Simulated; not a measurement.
Input for the program: R-CCSD(T)/aug-cc-pV(Q+d)Z on CH3Cl (SMILES CCl). Files ending in .json are basis or fitting sets from the Basis Set Exchange.

Input:
```yaml
crystal:
  periodic: [false, false, false]
  atoms:
    - {symbol: C, position_ang: [0.81335866, -0.91818991, 3.15372680]}
    - {symbol: Cl, position_ang: [-0.80684212, -0.13327769, 3.26394450]}
    - {symbol: H, position_ang: [1.12211754, -0.88621152, 2.11360810]}
    - {symbol: H, position_ang: [1.49663495, -0.35831388, 3.78421931]}
    - {symbol: H, position_ang: [0.71138526, -1.93975519, 3.50586540]}
basis:
  gaussian:
    orbitals: aug-cc-pV_Q+d_Z.json
magnetization: {spin_polarized: false}
correlation: {method: ccsd_t, electrons: outside_noble_gas}
scf: {lower_state_search: off}
```

The head of its log:

```
WARN dft: RAYON_NUM_THREADS=2 ignored (pool sized by the plan → 2); use --threads N
Functional definition: HF
these checks for a lower state are left out or cut short: stability, starts, cluster_reference, orbital_swaps, neighbouring_geometries, increment
integrals: 2.97 GiB planned
1808 factors; integrals over basis functions are off by at most 8.8e-4 eV
mean field: 1.32 GiB planned
mean field evaluation 1: about -13581.9822 eV, gradient 1.6e1 eV
mean field evaluation 2: about -13581.9818 eV, gradient 1.6e1 eV
mean field evaluation 4: about -13582.6952 eV, gradient 1.8e0 eV
mean field evaluation 8: about -13582.7058 eV, gradient 5.8e-5 eV
mean field -13582.70584867 eV, -499.1552332501 hartree, gradient 9.0e-7 eV, S^2 0.000000; 0 other end points of the search recorded, 0 dependent functions left out
6 core orbitals not correlated
reference -13582.70584867 eV, -499.1552332501 hartree; 7, 7 occupied and 294, 294 virtual orbitals, 1808 factors
```

**Question.** Predict the final total energy.

**Answer.** -499.6079 hartree (reference determinant -499.1552, T1 diagnostic 0.008).
